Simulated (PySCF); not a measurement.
Constitutional and geometric isomers with formula C5H8. Isolated molecules, 0 K electronic values unless said otherwise. One relaxed conformer stands for each flexible species; it need not be the lowest. Strings in code marks are SMILES.

The four lowest singlet excitations (Tamm–Dancoff). All values below come from B3LYP-D3(BJ)/def2-TZVP (PySCF). B3LYP has the VWN-RPA correlation part, as in Gaussian. Excitations are Tamm–Dancoff values on a coarser integration grid. The basis has no diffuse functions, so Rydberg states are missing or too high.

```json
[
 {"state": "S1", "energy (eV)": "6.71", "wavelength (nm)": "185", "oscillator strength": "0.019"},
 {"state": "S2", "energy (eV)": "7.40", "wavelength (nm)": "167", "oscillator strength": "0.020"},
 {"state": "S3", "energy (eV)": "7.68", "wavelength (nm)": "161", "oscillator strength": "0.001"},
 {"state": "S4", "energy (eV)": "7.71", "wavelength (nm)": "161", "oscillator strength": "0.063"}
]
```

### Question
Say which member gives these states.
A) `C[C@@H]1C=CC1`
B) `CCC1C=C1` (C–C–C–C torsion 147°)
C) `C=C/C=C\C` (C–C–C–C torsion 180°)
D) `C[C@]12C[C@H]1C2`

### Answer
D, `C[C@]12C[C@H]1C2`
